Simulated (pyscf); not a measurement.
## Substitution at O: `[H]` [doublet] + `[O][OH]` [doublet] → `[OH]` [doublet] + `[OH]` [doublet]

Gas phase, triplet surface, charge 0. Bonds broken: O2–O3. Bonds formed: H1–O2. PySCF, gas phase, ωB97X-D3(BJ)/def2-SVP geometries. MP2 and CC: frozen core, UHF for open shells. ΔMP2 is the change of the MP2 total energy from the triple- to the quadruple-zeta basis.

Transition state (Å):

```xyz
4

H      0.8157    -0.0978    -1.5337
O      0.6117    -0.2722    -0.1951
O      0.9228     0.0332     1.1903
H      0.2906    -0.5487     1.6509
```

One imaginary mode, 1858i cm⁻¹; descent along it reached the two sides named.

```csv
bond,change,reactant side (Å),saddle,product side
O2–O3,breaks,1.305,1.452,1.856
H1–O2,forms,3.2,1.365,0.974
```

Electronic energies relative to the separated reactants (kcal/mol):

| level | barrier | reaction energy | reverse barrier |
|---|---|---|---|
| ωB97X-D3(BJ)/def2-TZVP | 17.8 | -34.2 | 52.1 |
| PBE/def2-TZVP | 5.0 | -22.9 | 27.9 |
| r²SCAN/def2-TZVP | 5.6 | -34.8 | 40.4 |
| B3LYP-D3(BJ)/def2-TZVP | 8.6 | -36.6 | 45.2 |
| PBE0-D3(BJ)/def2-TZVP | 13.2 | -33.2 | 46.5 |
| M06-2X/def2-TZVP | 19.2 | -36.4 | 55.6 |
| ωB97M-D3(BJ)/def2-TZVP | 16.2 | -36.2 | 52.4 |
| HF/def2-TZVP | 32.9 | -63.1 | 96.0 |
| MP2/def2-QZVPP | 24.7 | -37.3 | 62.1 |
| CCSD/def2-TZVPP | 17.6 | -44.9 | 62.5 |
| CCSD(T)/def2-TZVPP | 14.8 | -40.8 | 55.7 |
| CCSD(T)/def2-TZVPP + ΔMP2(QZVPP) | 14.9 | -40.7 | 55.5 |

With CCSD(T)/def2-TZVPP + ΔMP2(QZVPP) energies and thermal terms (ideal gas, 1 atm, RRHO with modes under 100 cm⁻¹ raised to 100, one conformer, R ln 2 for chiral ones without a mode under 150 cm⁻¹), in kcal/mol:

```tsv
T (K)	ΔH‡	ΔG‡	ΔH	ΔG
298	14.8	22.0	-38.8	-39.8
600	14.3	29.5	-38.8	-40.8
900	14.0	37.2	-39.2	-41.7
1200	13.7	45.0	-39.7	-42.4
```

H• + •O–OH also meet on a surface of lower spin, which isn't treated here. OH• + OH• also meet on a surface of lower spin, which isn't treated here. This is the saddle that the search found; another between the same sides may lie lower. The angle at the attacked O is 151°. The CCSD(T) − MP2 part came from the unnamed code, without density fitting, on the same reference. An open-shell T1 diagnostic exceeds 0.045. Left out: orbital degeneracy and the spin-orbit lowering of OH.
